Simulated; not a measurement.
Start from `NC(=O)CCl` and change one atom or group to get `CC(N)=O`.

PBE0-D4/def2-TZVP geometries, multiplicity 1. Each molecule was computed in one conformer, which needn't be the lowest.

```json
{"property": "size of the dipole moment (PBE/def2-TZVPP) / D", "`NC(=O)CCl`": "2.14"}
{"property": "HOMO energy (PBE0/def2-TZVPP) / eV", "`NC(=O)CCl`": "-7.68"}
{"property": "zero-point energy (PBE0-D4/def2-TZVP) / kJ/mol", "`NC(=O)CCl`": "172.7"}
{"property": "LUMO energy (B3LYP/def2-TZVPP) / eV", "`NC(=O)CCl`": "0.13"}
{"property": "size of the dipole moment (B3LYP/def2-TZVPP) / D", "`NC(=O)CCl`": "2.23"}
{"property": "LUMO energy (ωB97M-V/def2-TZVPP) / eV", "`NC(=O)CCl`": "2.39"}
```

Q: What does the change do to each property? (An estimate is asked.)

A: The calculation gave: 
```csv
property,`CC(N)=O`,shift
size of the dipole moment (PBE/def2-TZVPP) / D,3.73,1.59
HOMO energy (PBE0/def2-TZVPP) / eV,-7.31,0.37
zero-point energy (PBE0-D4/def2-TZVP) / kJ/mol,193.3,20.6
LUMO energy (B3LYP/def2-TZVPP) / eV,0.44,0.31
size of the dipole moment (B3LYP/def2-TZVPP) / D,3.87,1.64
LUMO energy (ωB97M-V/def2-TZVPP) / eV,2.20,-0.19
```

Dipoles are sizes alone; their direction can turn.

B3LYP here is the variant with VWN-RPA as its local correlation; programs differ in this.

Positive LUMOs are unbound, so they and the gaps depend on the basis.

Wall times of runs on species here (9 atoms): PBE0-D4/def2-TZVPP single point (2 runs), 1.5 to 4.4 s each; B97M-V/def2-TZVPP single point (2 runs), 5.5 to 15 s each; PBE0-D4/def2-TZVP relaxation (2 runs), 13 to 42 s each; PBE0-D4/def2-TZVP vibrational analysis (2 runs), 54 s to 3.4 min each. They ran on 2 to 4 threads of Arm Neoverse V1. The hosts were shared, and the program was a development build.
